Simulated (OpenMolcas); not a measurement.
**[BH3]− (SMILES [BH3-]): a chain of runs**

Wanted: the energy (ROHF/3-21G), then a single-point energy (FCI/3-21G) of [BH3]−. 

The results are computed with OpenMolcas 26.06.

1 further run of the same task is left out (set aside as unsound or not needed).

## Step 1: The system as given

The species is [BH3]− (4 atoms), meant as a doublet with charge -1. SMILES: `[BH3-]`. The B1–H3 distance was set to 1.567 Å, away from the relaxed value.

Bond lengths: B1–H2 1.254 Å, B1–H4 1.254 Å. Angles: H2–B1–H4 111.5°. A long bond or contact: B1–H3 1.567 Å.

## Step 2: The energy at ROHF/3-21G (run 1)

The input, step1.input:

```
&GATEWAY
BASLIB
$CurrDir
COORD
4
angstrom
B        0.257854       0.243631      -0.321855
H        1.024504       0.733521       0.540435
H       -0.279230      -1.161080       0.118390
H       -0.680846       1.026821      -0.601135
BASIS
3-21G
GROUP
NoSym
&SEWARD
&SCF
UHF
CHARGE
-1
SPIN
2
PRORBITALS
1 1
&RASSCF
FILEORB
$Project.UnaOrb
SPIN
2
NACTEL
1 0 0
INACTIVE
4
RAS2
1
OUTORBITALS
Canonical
ORBLISTING
Nothing
```

The basis set 3-21G is read from a file made from the Basis Set Exchange's data (not shown).

Command:

```
$ export MOLCAS_MEM=1860
$ pymolcas step1.input > step1.log
```

What it wrote:

```text
--- Start Module: gateway ---
[...]
--- Stop Module: gateway /rc=_RC_ALL_IS_WELL_ ---
[...]
      Basis functions           15
[...]
--- Start Module: scf ---
[...]
       Convergence after  14 Iterations
[...]
::    Total SCF energy                                -26.1612618886
[...]
      Total spin, S                                     0.5068022967
[...]
--- Stop Module: scf /rc=_RC_ALL_IS_WELL_ ---
--- Start Module: rasscf ---
[...]
      Number of active orbitals                  1
[...]
      Spin quantum number                      0.5
[...]
      Active orbitals                            1
[...]
      Number of CSFs                             1
[...]
      Number of root(s) required                 1
[...]
      Convergence after  7 iterations
[...]
      printout of CI-coefficients larger than  0.05 for root  1
      energy=     -26.159633
      conf/sym  1     Coeff  Weight
             1  u   1.00000 1.00000
      Natural orbitals and occupation numbers for root  1
      sym 1:   1.000000
      ************************************************************************************************************************
      *                                                    Final results                                                     *
[...]
::    RASSCF root number  1 Total energy:    -26.15963300
[...]
      Total electronic charge=    9.000000
      Total            charge=   -1.000000
[...]
      Dipole Moment (debye):
      Origin of the operator (angstrom)=    0.2069    0.2342   -0.2484
                   X=  2.6740E-01               Y=  9.3085E-01               Z= -1.5709E-01           Total=  9.8115E-01
      Center of Charge (angstrom)
[...]
--- Stop Module: rasscf /rc=_RC_ALL_IS_WELL_ ---
[...]
```

It took 2.4 s on 1 thread of Intel Xeon Platinum 8488C (Sapphire Rapids), shared host; peak memory 0.37 GiB.

## Step 3: A single-point energy at FCI/3-21G (run 2)

The input, step2.input:

```
&GATEWAY
BasLib = $CurrDir
Coord
4
angstrom
B        0.257854       0.243631      -0.321855
H        1.024504       0.733521       0.540435
H       -0.279230      -1.161080       0.118390
H       -0.680846       1.026821      -0.601135
Basis = 3-21G
Group = NoSym
&SEWARD
&RASSCF
FileOrb = $CurrDir/step1.RasOrb
Spin = 2
Nactel = 7 0 0
Inactive = 1
Ras2 = 14
CIRoot = 3 3 1
OrbListing = Nothing
OrbAppear = Compact
CIOnly
```

The basis set 3-21G is read from a file made from the Basis Set Exchange's data (not shown).

Command:

```
$ export MOLCAS_MEM=1860
$ pymolcas step2.input > step2.log
```

What it wrote:

```text
--- Start Module: gateway ---
[...]
--- Stop Module: gateway /rc=_RC_ALL_IS_WELL_ ---
--- Start Module: seward ---
[...]
      Basis functions           15
--- Stop Module: seward /rc=_RC_ALL_IS_WELL_ ---
--- Start Module: rasscf ---
[...]
      Number of active orbitals                 14
[...]
      Spin quantum number                      0.5
[...]
      Active orbitals                           14
[...]
      Number of CSFs                        182182
[...]
      Number of root(s) required                 3
[...]
      printout of CI-coefficients larger than  0.05 for root  1
      energy=     -26.243485
      conf/sym  11111111111111     Coeff  Weight
             1  222u0000000000   0.96776 0.93655
             6  22udu000000000   0.05461 0.00298
            24  220u2000000000   0.09513 0.00905
[...]
      Natural orbitals and occupation numbers for root  1
      sym 1:   1.973325   1.965491   1.950173   0.993857   0.044153   0.022730   0.023419   0.006876   0.006512   0.005381
               0.003723   0.001297   0.001542   0.001522
      Natural orbitals and occupation numbers for root  2
      sym 1:   1.968759   1.961785   1.448552   0.968736   0.564953   0.023069   0.028595   0.006966   0.007689   0.008231
               0.005386   0.004298   0.001331   0.001649
      Natural orbitals and occupation numbers for root  3
      sym 1:   1.963595   1.959936   1.560952   0.998870   0.424781   0.028730   0.025196   0.007139   0.011233   0.004891
               0.006932   0.003778   0.002463   0.001505
[...]
::    RASSCF root number  1 Total energy:    -26.24348468
::    RASSCF root number  2 Total energy:    -26.04367898
::    RASSCF root number  3 Total energy:    -26.02816845
[...]
      Total electronic charge=    9.000000
      Total            charge=   -1.000000
[...]
      Dipole Moment (debye):
      Origin of the operator (angstrom)=    0.2069    0.2342   -0.2484
                   X= -4.6058E-01               Y=  1.1540E+00               Z=  9.8381E-01           Total=  1.5848E+00
      Center of Charge (angstrom)
[...]
--- Stop Module: rasscf /rc=_RC_ALL_IS_WELL_ ---
[...]
```

Wall time 12 s (1 thread of Intel Xeon Platinum 8488C (Sapphire Rapids), shared host); peak memory 0.37 GiB.

The roots found:

| excited state | energy (eV) |
| --- | --- |
| 1 | 5.437 |
| 2 | 5.859 |

## Step 4: Outcome

| quantity | value |
| --- | --- |
| run 1, ROHF/3-21G: total energy | -26.15963 Eh |
| run 2, FCI/3-21G: total energy | -26.24348 Eh |
| run 2, FCI/3-21G: lowest excitation energy within this active space | 5.44 eV |

**Reading.** Mulliken charges (run 1, ROHF/3-21G) run from -0.37 on B1 to -0.18 on H2; they depend strongly on the basis. For an anion, states without diffuse functions may be basis-held continuum.
